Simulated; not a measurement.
A run for the program: U-r2SCAN/cc-pV(T+d)Z on PH3 (SMILES P), a point of a bond scan (R = 1.277 Å). Files ending in .json are basis or fitting sets from the Basis Set Exchange.

Input:
```yaml
crystal:
  periodic: [false, false, false]
  atoms:
    - {symbol: P, position_ang: [-0.00103210, 0.00010287, 0.12823017]}
    - {symbol: H, position_ang: [-0.43292498, 0.97910140, -0.56851968]}
    - {symbol: H, position_ang: [1.19074613, -0.12373938, -0.63150938]}
    - {symbol: H, position_ang: [-0.69435148, -0.96568273, -0.64600679]}
basis:
  gaussian:
    orbitals: cc-pV_T+d_Z.json
hamiltonian:
  xc: {name: r2SCAN}
magnetization: {spin_polarized: true, initial_magnetization: 0}
```

Program output:

```
WARN dft: RAYON_NUM_THREADS=2 ignored (pool sized by the plan → 2); use --threads N
Functional definition: r2SCAN
integrals: 0.01 GiB planned
481 factors; their error is unknown
mean field: 0.21 GiB planned
mean field evaluation 1: about -9335.8732 eV, gradient 1.1e1 eV
mean field evaluation 2: about -9336.2500 eV, gradient 9.1e0 eV
mean field evaluation 4: about -9336.6653 eV, gradient 3.8e-1 eV
mean field evaluation 8: about -9336.6627 eV, gradient 7.9e-3 eV
mean field -9336.66267782 eV, -343.1160247927 hartree, gradient 8.0e-6 eV, S^2 0.000000; 0 other end points of the search recorded, 0 dependent functions left out
reference -9336.66268678 eV, -343.1160251219 hartree; 9, 9 occupied and 72, 72 virtual orbitals, 481 factors
Total energy: -9336.66268678 eV, -343.1160251219 hartree
```

The calculation finished and met its thresholds.

Cost: roughly 1.8 core-seconds.
